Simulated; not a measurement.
Reaction: CH2O2 (SMILES OC=O) + H+ → CH3O2+ (SMILES [OH2+]C=O) (another site lies 19 kcal/mol lower at wB97M-V/def2-TZVPD)
Each species at its own B3LYP-D3(BJ)/def2-TZVP minimum, one conformer.

Property: proton affinity (0 K, harmonic B3LYP-D3(BJ) zero-point energies), positive where energy is released, in kJ/mol. Open shells are spin-unrestricted; no spin-orbit coupling. CBS(X,Y): correlation extrapolated as X^-3, Hartree-Fock from the larger set (Q,5: extrapolated as (X+1)exp(-9√X)). A bracket is a step between two methods taken in the basis named. The functionals are non-relativistic, so their misses hold any scalar relativity. 'core' is core correlation in cc-pwCVTZ, 'X2C' scalar relativity in cc-pVTZ-DK, both at CCSD(T).

CCSD(T)/CBS(cc-pVQZ,cc-pV5Z) + [CCSDT(Q) - CCSD(T)]/cc-pVDZ + core + X2C gives 655.7 kJ/mol.

What does PBE/def2-TZVPD give here, and how do the other levels compare?

PBE gives 652.1 kJ/mol, 3.6 kJ/mol below it. Differences of the others: r2SCAN/def2-TZVPD -2.2; B3LYP/def2-TZVPD -1.9; PBE0/def2-TZVPD -7.7; CCSD(T)/CBS(cc-pVQZ,cc-pV5Z) + core + X2C -0.6 kJ/mol. Nearer than PBE: r2SCAN/def2-TZVPD, B3LYP/def2-TZVPD, CCSD(T)/CBS(cc-pVQZ,cc-pV5Z) + core + X2C.
